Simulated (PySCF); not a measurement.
Geometries of 3 isomers of C5H8, from PBE0-D3(BJ)/def2-TZVP geometry optimisation, gas phase in PySCF. One conformer each, no zero-point energy, no frequencies.

Task: Which isomer lies lowest at this level?
A.
```xyz
13
angstrom
C      2.315    0.570    0.283
C      1.061    0.260    0.127
C     -0.196   -0.050   -0.027
C     -1.151    0.861   -0.743
C     -0.760   -1.335    0.506
H      2.656    1.124    1.152
H      3.065    0.285   -0.450
H     -0.653    1.758   -1.110
H     -1.965    1.161   -0.075
H     -1.609    0.343   -1.593
H     -1.565   -1.132    1.220
H      0.002   -1.934    1.003
H     -1.194   -1.928   -0.307
```
B.
```xyz
13
angstrom
C      2.993    0.147   -0.376
C      1.831   -0.149   -0.431
C      0.419   -0.487   -0.476
C     -0.442    0.405    0.417
C     -1.912    0.035    0.343
H      4.025    0.401   -0.331
H      0.067   -0.419   -1.512
H      0.293   -1.535   -0.179
H     -0.083    0.326    1.447
H     -0.298    1.448    0.120
H     -2.076   -1.000    0.657
H     -2.515    0.677    0.988
H     -2.295    0.135   -0.676
```
C.
```xyz
13
angstrom
C      1.398   -0.465    0.036
C      0.905    0.449   -1.072
C      0.001   -0.001   -0.001
C     -0.961    0.612    0.931
C     -1.341   -0.600    0.101
H      1.605   -1.498   -0.221
H      2.064   -0.039    0.778
H      0.790    0.019   -2.061
H      1.246    1.478   -1.062
H     -0.813    0.466    1.995
H     -1.404    1.565    0.661
H     -1.445   -1.547    0.618
H     -2.038   -0.451   -0.717
```

Result: A. That is `C=C=C(C)C`, 6.3 kcal/mol below the next.

```json
{"SMILES": "C=C=C(C)C", "atoms numbered as above": "[CH2:1]=[C:2]=[C:3]([CH3:4])[CH3:5]", "E (Eh)": "-195.12201", "relative (kcal/mol)": "0.0", "relative (kJ/mol)": "0.0", "dipole (D)": "0.63"}
{"SMILES": "C1CC12CC2", "atoms numbered as above": "[CH2:1]1[CH2:2][C:3]12[CH2:4][CH2:5]2", "E (Eh)": "-195.11193", "relative (kcal/mol)": "6.3", "relative (kJ/mol)": "26.4", "dipole (D)": "0.00"}
{"SMILES": "C#CCCC", "atoms numbered as above": "[CH:1]#[C:2][CH2:3][CH2:4][CH3:5]", "E (Eh)": "-195.11081", "relative (kcal/mol)": "7.0", "relative (kJ/mol)": "29.4", "dipole (D)": "0.90"}
```

As drawn, the lowest has cumulated double bonds and a C=C bond outside aromatic rings, which the highest lacks; the highest has a C≡C bond, which the lowest lacks.

Time and hardware: 3 timed runs behind this (PBE0-D3(BJ)/def2-TZVP geometry optimisation; inputs of 13 atoms) took 92 s to 4.5 min of wall time each, on 2 threads of Intel Xeon at 2.5 GHz or Intel Xeon at 2.7 GHz. The hosts were shared with other jobs, which can slow a run.
